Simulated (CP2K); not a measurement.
# triplet C2H2F4 at UHF/cc-pVDZ

Wanted: a single-point energy of triplet C2H2F4. 

The calculation is run with CP2K 2026.2.

## (1) Starting point

C2H2F4 has 8 atoms, charge 0, and is taken as a triplet. As SMILES of the parent species, `FCC(F)(F)F`. The shape is that of a PBE0-D4/def2-TZVP optimisation. That shape belongs to the parent species and isn't relaxed for this state.

Bond lengths: F1–C2 1.364 Å, C2–C3 1.514 Å, C3–F4 1.332 Å, C3–F5 1.339 Å, C3–F6 1.332 Å, C2–H7 1.092 Å, C2–H8 1.092 Å. Some angles: F1–C2–C3 109.8°, C2–C3–F4 111.9°, C2–C3–F5 108.9°, C2–C3–F6 111.9°, F4–C3–F5 108.1°, F4–C3–F6 107.9°, F5–C3–F6 108.1°, F1–C2–H7 109.7°, F1–C2–H8 109.7°, C3–C2–H7 108.6°.

## (2) The energy at UHF/cc-pVDZ

File job.inp:

```
&GLOBAL
   PROJECT job
   RUN_TYPE ENERGY
   PRINT_LEVEL MEDIUM
&END

&FORCE_EVAL
   METHOD QUICKSTEP
   &DFT
      BASIS_SET_FILE_NAME ./cc_pvdz.basis
      POTENTIAL_FILE_NAME POTENTIAL
      CHARGE 0
      MULTIPLICITY 3
      UNRESTRICTED_KOHN_SHAM T
      &QS
         METHOD GAPW
         EPS_DEFAULT 1.0E-10
      &END
      # plane-wave cutoff in Ry
      &MGRID
         CUTOFF 280
         REL_CUTOFF 50
         NGRIDS 4
      &END
      # isolated system
      &POISSON
         PERIODIC NONE
         POISSON_SOLVER MULTIPOLE
      &END
      &SCF
         SCF_GUESS ATOMIC
         EPS_SCF 1.0E-06
         MAX_SCF 60
         ADDED_MOS 3
         &DIAGONALIZATION
            ALGORITHM STANDARD
         &END
         &MIXING
            METHOD DIRECT_P_MIXING
            ALPHA 0.4
         &END
      &END
      # exchange and correlation
      &XC
         &XC_FUNCTIONAL NONE
         &END
         &HF
            FRACTION 1
            &SCREENING
               EPS_SCHWARZ 1.0E-10
               SCREEN_ON_INITIAL_P F
            &END
            &INTERACTION_POTENTIAL
               POTENTIAL_TYPE COULOMB
            &END
            &MEMORY
               MAX_MEMORY 1050
            &END
         &END
      &END
      # extra output
      &PRINT
         &MOMENTS
            PERIODIC F
            REFERENCE COM
            MAX_MOMENT 1
         &END
         &MO ON
            ENERGIES T
            OCCUPATION_NUMBERS T
            NDIGITS 6
            &EACH
               QS_SCF 0
            &END
            ADD_LAST NUMERIC
         &END
         &LOWDIN ON
         &END
         &HIRSHFELD OFF
         &END
      &END
   &END
   # atoms, cell and kinds
   &SUBSYS
      # vacuum box
      &CELL
         ABC [angstrom] 9.6 9.9 9
         PERIODIC NONE
      &END
      &COORD
         F     -0.224600    -1.506500     0.915200
         C     -0.211200    -0.737800    -0.211700
         C      0.211200     0.674300     0.135500
         F      1.434400     0.711300     0.662400
         F      0.217100     1.411800    -0.982100
         F     -0.624600     1.243600     1.002900
         H      0.502000    -1.148600    -0.930100
         H     -1.212300    -0.705100    -0.647900
      &END
      &TOPOLOGY
         &CENTER_COORDINATES
         &END
      &END
      &KIND F
         BASIS_SET cc-pVDZ
         POTENTIAL ALL
         LEBEDEV_GRID 194
         RADIAL_GRID 100
      &END
      &KIND C
         BASIS_SET cc-pVDZ
         POTENTIAL ALL
         LEBEDEV_GRID 194
         RADIAL_GRID 100
      &END
      &KIND H
         BASIS_SET cc-pVDZ
         POTENTIAL ALL
         LEBEDEV_GRID 194
         RADIAL_GRID 100
      &END
   &END
&END
```

Command:

```console
$ OMP_NUM_THREADS=1 cp2k.psmp -i job.inp > job.out 2>&1
```

Standard output:

```text
CP2K| version string:                                       CP2K version 2026.2
[...]
 GLOBAL| Method name                                                        CP2K
[...]
 GLOBAL| Run type                                                         ENERGY
[...]
 DFT| Spin unrestricted (spin-polarized) Kohn-Sham calculation               UKS
 DFT| Multiplicity                                                             3
[...]
 DFT| Charge                                                                   0
[...]
 QS| Method:                                                                GAPW
[...]
 QS| Density cutoff [a.u.]:                                                140.0
[...]
 QS| Relative density cutoff [a.u.]:                                        25.0
[...]
                             - Atoms:                                          8
[...]
                             - Spherical basis functions:                     94
[...]
 Number of electrons:                                                         26
[...]
     1 P_Mix/Diag. 0.40E+00    5.0     0.40623966      -475.9881267455 -4.76E+02
[...]
    51 DIIS/Diag.  0.75E-06    0.4     0.00000054      -474.2937070507 -3.13E-12
  *** SCF run converged in    51 steps ***
[...]
  Overlap energy of the core charge distribution:               0.00000179480325
  Self energy of the core charge distribution:               -479.29999989503398
  Core Hamiltonian energy:                                    -32.07007061106265
  Hartree energy:                                             104.11680320256259
  Exchange-correlation energy:                                  0.00000000000000
  Hartree-Fock Exchange energy:                               -51.46194524680996
[...]
  Ideal and single determinant S**2 :                    2.000000       2.010384
[...]
                     Mulliken Population Analysis
 #  Atom  Element  Kind  Atomic population (alpha,beta) Net charge  Spin moment
       1     F        1         4.827472     3.878190     0.294338     0.949281
       2     C        2         3.647742     2.700149    -0.347891     0.947593
       3     C        2         2.688616     2.592674     0.718711     0.095942
       4     F        1         4.640227     4.631788    -0.272014     0.008439
       5     F        1         4.653240     4.618209    -0.271449     0.035031
       6     F        1         4.640223     4.631781    -0.272004     0.008443
       7     H        3         0.451251     0.473743     0.075006    -0.022492
       8     H        3         0.451230     0.473467     0.075304    -0.022237
 # Total charge and spin       26.000000    24.000000     0.000000     2.000000
[...]
  Dipole moment [Debye]
    X= -0.6716614E+00 Y= -0.2730937E+01 Z=  0.2152984E+00  Total=      2.8205495
 ENERGY| Total FORCE_EVAL ( QS ) energy [hartree]           -474.293707050681746
[...]
```

Run time: 29 s. Hardware: 1 thread of Arm Neoverse V2, shared host; peak memory 0.52 GiB.

## (3) Results

Level: UHF/cc-pVDZ.

| quantity | value |
| --- | --- |
| total energy | -474.29371 Eh |
| dipole moment | 2.82 D |
| HOMO energy (highest over α and β) | -4.14 eV |
| LUMO energy (lowest over α and β) | -1.61 eV |
| ⟨S²⟩ | 2.010 |
